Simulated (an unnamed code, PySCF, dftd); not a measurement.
Species: C3H6O, charge 0, singlet. C3H6O (propan-2-one, SMILES CC(C)=O).
B3LYP-D3(BJ)/def2-TZVP minimum from the unnamed code:
```xyz
10

O      0.0064     0.0008     1.3943
C      0.0009     0.0001     0.1856
C     -0.0052     1.2854    -0.6124
C     -0.0004    -1.2861    -0.6109
H      0.0027     2.1413     0.0581
H     -0.0022    -2.1412     0.0607
H     -0.8899     1.3263    -1.2530
H      0.8653     1.3241    -1.2721
H      0.8783    -1.3278    -1.2596
H     -0.8769    -1.3256    -1.2626
```

Property: enthalpy of formation at 298 K (by atomisation, with ideal-gas terms from PySCF's Hessian at B3LYP-D3(BJ)/def2-TZVP and the atoms' measured values of the G2/97 table; no spin-orbit terms), in kJ/mol. UHF or UKS for unpaired electrons; spin-orbit terms are left out. Correlated methods leave the cores frozen. Rows without X2C or -DK are non-relativistic. CBS(X,Y): correlation extrapolated as X^-3, Hartree-Fock from the larger set. A bracket is a step between two methods taken in the basis named. The functionals are non-relativistic, so their misses hold any scalar relativity. Double hybrids freeze cores in their MP2 part. 'core' is core correlation in cc-pwCVTZ, 'X2C' scalar relativity in cc-pVTZ-DK, both at CCSD(T). For partners of very few electrons the exact lower level stands in for a higher one.

Measured: -51.6 kcal/mol, -216.1 kJ/mol (Active Thermochemical Tables 1.112 (ions: stationary electron), as tabulated in the package chemicals); atomic spin-orbit terms, which the calculations lack, would raise the computed values.

| level | program | enthalpy of formation at 298 K (kJ/mol) | error against that value |
|---|---|---|---|
| PBE0-D3(BJ)/def2-TZVPD | unnamed code + dftd3 | -235.4 | -19.3 |
| B2GP-PLYP-D4/def2-TZVPD | unnamed code + dftd4 | -163.7 | 52.4 |
| MP2/cc-pVQZ | unnamed code | -237.7 | -21.6 |
| CCSD/CBS(cc-pVTZ,cc-pVQZ) | unnamed code | -141.5 | 74.6 |
| CCSDT(Q)/cc-pVDZ | unnamed code | 69.1 | 285.2 |
| CCSD(T)/CBS(cc-pVTZ,cc-pVQZ) + [CCSDT(Q) - CCSD(T)]/cc-pVDZ + core + X2C | unnamed code | -223.0 | -6.9 |
